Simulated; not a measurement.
Highest harmonic wavenumber: PBE against PBE0 for 7 period-3 main-group species (cm⁻¹; each level at its own relaxed geometries; where no basis is named, def2-TZVP; DFT functionals carry a dispersion term only where D3 is named).

```csv
species,quantity,PBE,PBE0,PBE − PBE0
"SiF2Cl2, singlet",highest mode,947,995,-48
"SiF4, singlet",highest mode,985,1033,-48
"AlCl3, singlet",highest mode,604,625,-21
"hexafluorodisilane (SMILES F[Si](F)(F)[Si](F)(F)F), singlet",highest mode,946,994,-48
"AlF3, singlet",highest mode,921,963,-42
"SiCl2, singlet",highest mode,495,520,-24
"Al2(mu-F)2F4, singlet",highest mode,942,983,-41
```

Over these rows PBE lies above PBE0 in 0 and below it in 7. Mean signed difference -39.0 cm⁻¹ (median -41.5), mean absolute 39.0 cm⁻¹. Range: -48 (SiF2Cl2, singlet) to -21 (AlCl3, singlet); nearest: AlCl3, singlet.

Modes are matched by rank, not by symmetry. PBE0 is itself an approximate functional, so these are differences between two approximations. How the rows were picked: each rests on the lowest structure that PBE0 found for a species, here main-group singlets alone with hydrogen on one element at most, and only if it has the bonds drawn (isomer and cluster sets apart). 7 such values of this class stand on points that pass the checks (modes over 15 cm⁻¹, clear bonding, no singlet with degenerate open orbitals and, where defined, T1 under 0.022 for singlets or 0.03 for open shells and <S²> within 0.1 of the pure value); species with a large T1 in CCSD(T) are not taken. For 7 of them PBE reaches like points (same bonds, angles within 12°, torsions within 30°, angle sums at three-coordinate atoms within 8°) that pass too. All of them are shown. Differences are taken before rounding.
